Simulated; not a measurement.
Molecule: BH$_{2}$, net charge 0, doublet state. SMILES: [BH2]
Geometry: optimised at B3LYP-D3(BJ)/def2-TZVP.

Wanted: enthalpy of formation at 298 K, in kcal/mol. Conventions: non-relativistic; no dispersion term unless named; frozen cores in correlated levels; 6-31G* and kin with 6d, 5d where marked; open shells spin-unrestricted; spin-orbit terms left out. CBS marks a two-point X^-3 extrapolation of the correlation energy; Hartree-Fock from the larger set (for Q and 5 zeta extrapolated as (X+1)exp(-9√X)). First-principles rows: single points at B3LYP-D3(BJ) geometries, with unscaled harmonic terms from B3LYP/6-31G* at its own minima, enthalpies of formation by atomisation with measured atoms.

```csv
species,coefficient,"E at PBE/6-31G*, Eh","E at wB97X-V/def2-TZVPD, Eh","H(298 K) - E, kcal/mol"
[BH2] (BH2),+1,-25.87178,-25.92766,11.55
B atom,-1,-24.60094,-24.65384,-
H atom,-2,-0.49743,-0.50049,-
```

The atoms take no thermal term, since their enthalpies of formation at 0 K are used: the result is the sum of coefficient times E, plus the molecule's thermal term, plus number times (enthalpy of formation minus H(298) - H(0)) over the atoms. Measured values of the atoms (G2/97 table in ASE), kcal/mol:

| atom | number | enthalpy of formation of the gas at 0 K | H(298) - H(0) of the element's standard state |
|---|---|---|---|
| B | 1 | 136.20 | 0.29 |
| H | 2 | 51.63 | 1.01 |

Coupled cluster is a level with limits of its own, used here on species with T1 under 0.025 (0.045 for open shells) and stable references: CCSD(T)/CBS(cc-pVQZ,cc-pV5Z). Value to compare with, CCSD(T)/CBS(cc-pVQZ,cc-pV5Z): 79.5 kcal/mol. 1 Eh = 627.5095 kcal/mol.

Task: Compute it at each level from the table, and compare with CCSD(T)/CBS(cc-pVQZ,cc-pV5Z).

Result: 
- PBE/6-31G*: the sum of coefficient times E is -0.27598 Eh, or -173.18 kcal/mol; the thermal terms add 11.55; the atoms' measured terms add 237.15. Result: 75.5 kcal/mol. Its difference against CCSD(T)/CBS(cc-pVQZ,cc-pV5Z) is -4.0 kcal/mol.
- wB97X-V/def2-TZVPD: the sum of coefficient times E is -0.27284 Eh, or -171.21 kcal/mol; the thermal terms add 11.55; the atoms' measured terms add 237.15. Result: 77.5 kcal/mol. Its difference against CCSD(T)/CBS(cc-pVQZ,cc-pV5Z) is -2.0 kcal/mol.
